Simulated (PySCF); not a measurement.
Species: C₄H₁₁P.
Geometry (PBE0-D3(BJ)/def2-SVP, Å), atoms numbered from 1 in this order:
```
atom  x, y, z in Å
C1     2.750    0.256   -0.472
C2     1.393   -0.431   -0.435
P3     0.165    0.477    0.631
C4    -1.398   -0.426    0.170
C5    -2.647    0.264    0.698
H6     3.171    0.371    0.539
H7     3.473   -0.318   -1.072
H8     2.679    1.262   -0.916
H9     0.991   -0.565   -1.453
H10    1.492   -1.441   -0.001
H11   -0.022    1.597   -0.242
H12   -1.310   -1.436    0.606
H13   -1.454   -0.560   -0.924
H14   -2.612    0.377    1.792
H15   -2.762    1.271    0.266
H16   -3.554   -0.307    0.448
```

Theory: core-valence-separated Tamm–Dancoff BHandHLYP/aug-pcX-1 (pcseg-1 on H, def2-SVPD on P) in PySCF, non-relativistic, gas phase, PBE0-D3(BJ)/def2-SVP geometry. Absolute energies from this functional tend to lie a few eV below measured edges; no shift was applied.

Task: List the carbon K-edge absorption lines.

Result: 
```tsv
E (eV)	f	core hole on	main final orbital
285.39	0.0146	C1/C5	LUMO (2 roots, f summed)
285.59	0.0168	C2/C4	LUMO+1 (2 roots, f summed)
285.90	0.0743	C2/C4	spread (2 roots, f summed)
286.14	0.0589	C1/C5	spread (2 roots, f summed)
286.20	0.0504	C2/C4	LUMO+3 (2 roots, f summed)
286.26	0.0660	C1/C5	spread (2 roots, f summed)
286.49	0.0056	C1/C5	LUMO+1 (2 roots, f summed)
286.63	0.0115	C2/C4	LUMO+4 (2 roots, f summed)
286.91	0.0040	C2/C4	spread (2 roots, f summed)
```

The first line with a tenth or more of the strongest one's intensity is at 285.39 eV (f = 0.015, sum of 2), with the hole on C1/C5 (methyl carbon). The strongest listed is at 285.90 eV (f = 0.074, sum of 2; C2/C4).

Roots within 0.03 eV whose holes lie on the same, on equivalent or on shared atoms are summed into one line, and the highest roots are left out, as the search may have cut off their partners. Final orbitals are the ground state's empty Kohn–Sham orbitals.

Task: What are the wavelength and the wavenumber of the 286.14 eV line?

Result: λ = 12398.42 eV Å/286.14 eV = 43.330 Å; 2.3079 × 10⁶ cm⁻¹.

The list ends where the root search ended, not at a threshold.

One conformer stands for the species.

The PySCF run behind this (16 atoms in its input) needed 7.8 s of wall time on one thread of AMD EPYC 9R45, with a peak memory of 0.94 GiB. The host was shared with other jobs, which can slow a run.
